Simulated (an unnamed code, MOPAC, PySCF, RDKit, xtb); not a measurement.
Pair of molecules: H2O (SMILES O) (first 3 atoms) with ClF (SMILES FCl); geometry from B3LYP-D3(BJ)/def2-TZVP, rigid monomers moved along the line of their centres of mass till O1···Cl5 is 2.20 Å.
(charge 0, multiplicity 1):
```xyz
5

O     -0.3291     0.4642     0.0271
H     -0.7149    -0.3333    -0.3545
H      0.5468     0.5502    -0.3677
F      0.3490    -0.4496     3.7302
Cl     0.0457    -0.0398     2.1399
```

```
level                                                                 interaction energy (meV)  minus MP2/CBS(aug-cc-pV(T+d)Z, aug-cc-pV(Q+d)Z) + ΔCCSD(T)/aug-cc-pV(T+d)Z  cost
--------------------------------------------------------------------  ------------------------  --------------------------------------------------------------------------  ----
MMFF94                                                                                  1518.4                                                                      1651.1     -
UFF                                                                                     2539.1                                                                      2671.8     -
PM3                                                                                      186.9                                                                       319.6     -
PM7                                                                                       85.8                                                                       218.5     -
GFN1-xTB                                                                                -268.9                                                                      -136.3     -
GFN2-xTB                                                                                -191.4                                                                       -58.7     -
HF/STO-3G (no counterpoise)                                                              508.2                                                                       640.9     -
HF/3-21G (no counterpoise)                                                              -111.3                                                                        21.4     -
HF/6-31G*                                                                                 71.1                                                                       203.8     -
HF/6-31G* (no counterpoise)                                                                7.0                                                                       139.7     -
HF/aug-cc-pV(D+d)Z                                                                        80.4                                                                       213.1     -
HF/aug-cc-pV(T+d)Z                                                                        82.1                                                                       214.8     -
HF/aug-cc-pV(Q+d)Z                                                                        77.5                                                                       210.2     -
PBE/def2-TZVPPD                                                                         -297.6                                                                      -164.9    ×1
PBE-D3(BJ)/def2-TZVPPD                                                                  -327.1                                                                      -194.4    ×1
PBE-D4/def2-TZVPPD                                                                      -326.1                                                                      -193.4    ×1
r2SCAN/def2-TZVPPD                                                                      -321.0                                                                      -188.3    ×2
r2SCAN-D3(BJ)/def2-TZVPPD                                                               -329.4                                                                      -196.7    ×2
r2SCAN-D4/def2-TZVPPD                                                                   -328.3                                                                      -195.6    ×2
B3LYP/3-21G (no counterpoise)                                                           -460.0                                                                      -327.3     -
B3LYP/6-31G* (no counterpoise)                                                          -278.5                                                                      -145.8     -
B3LYP/6-311+G** (no counterpoise)                                                       -177.4                                                                       -44.7     -
B3LYP/def2-TZVPPD                                                                       -163.7                                                                       -31.0    ×1
B3LYP-D3(BJ)/def2-TZVPPD                                                                -215.2                                                                       -82.6    ×1
B3LYP-D4/def2-TZVPPD                                                                    -209.4                                                                       -76.7    ×1
PBE0-D3(BJ)/def2-TZVPPD                                                                 -261.5                                                                      -128.8    ×2
PBE0-D4/def2-TZVPPD                                                                     -259.9                                                                      -127.2    ×2
M06-2X/6-31G* (no counterpoise)                                                         -247.7                                                                      -115.1     -
wB97X-V/def2-TZVPPD                                                                     -161.7                                                                       -29.0    ×3
wB97M-V/def2-TZVPPD                                                                     -169.8                                                                       -37.1    ×4
MP2/6-31G* (no counterpoise)                                                            -159.2                                                                       -26.5     -
MP2/aug-cc-pV(D+d)Z                                                                      -69.0                                                                        63.7     -
MP2/aug-cc-pV(T+d)Z                                                                     -140.4                                                                        -7.7     -
MP2/aug-cc-pV(Q+d)Z                                                                     -171.9                                                                       -39.2    ×2
MP2/CBS(aug-cc-pV(T+d)Z, aug-cc-pV(Q+d)Z)                                               -191.4                                                                       -58.8     -
SCS-MP2/aug-cc-pV(D+d)Z                                                                   -0.6                                                                       132.0     -
CCSD/aug-cc-pV(D+d)Z                                                                      27.2                                                                       159.9     -
CCSD/aug-cc-pV(T+d)Z                                                                     -41.2                                                                        91.5     -
CCSD(T)/aug-cc-pV(D+d)Z                                                                   -5.6                                                                       127.0    ×5
MP2/CBS(aug-cc-pV(T+d)Z, aug-cc-pV(Q+d)Z) + ΔCCSD(T)/aug-cc-pV(T+d)Z                    -132.7                                                                         0.0   ×40
```

 The comparison column counts from a level with limits of its own.

The rows run from -460.0 (B3LYP/3-21G (no counterpoise)) to 2539.1 meV (UFF). From aug-cc-pV(D+d)Z to aug-cc-pV(Q+d)Z MP2 changes by -102.9. The dispersion term adds -29.5 in PBE-D3(BJ), -28.5 in PBE-D4, -8.4 in r2SCAN-D3(BJ). The 5 functionals in def2-TZVPPD without D3 or D4 span 159.4, from r2SCAN to wB97X-V.

Counterpoise-corrected where a basis set is named; no monomer relaxation. Rows marked so take none. RDKit's UFF carries no charges.

Cores are frozen in the correlated methods. CBS(a, b) extrapolates the correlation energy as X⁻³ and adds the Hartree–Fock energy of set b. Rows in 3-21G, 6-311+G**, 6-31G*, STO-3G carry no dispersion term and start afresh at each structure (6-31G* with six Cartesian d functions). MP2/6-31G* freezes PySCF's default core. The state that PM3, PM7 reach isn't checked; PM7 holds dispersion and hydrogen-bond terms.

Run with the unnamed code with Gaussian orbitals; MOPAC for PM3, PM7 (differences of heats of formation); PySCF for 3-21G rows, 6-311+G** rows, 6-31G* rows, STO-3G rows, the dispersion terms; RDKit for the force fields; xtb for the GFN methods. Each number belongs to the level named beside it.

Costs are rough ratios of core time to PBE/def2-TZVPPD (about 3 s over the structures, on one shared machine); a dash marks a level with no comparable run of its own.
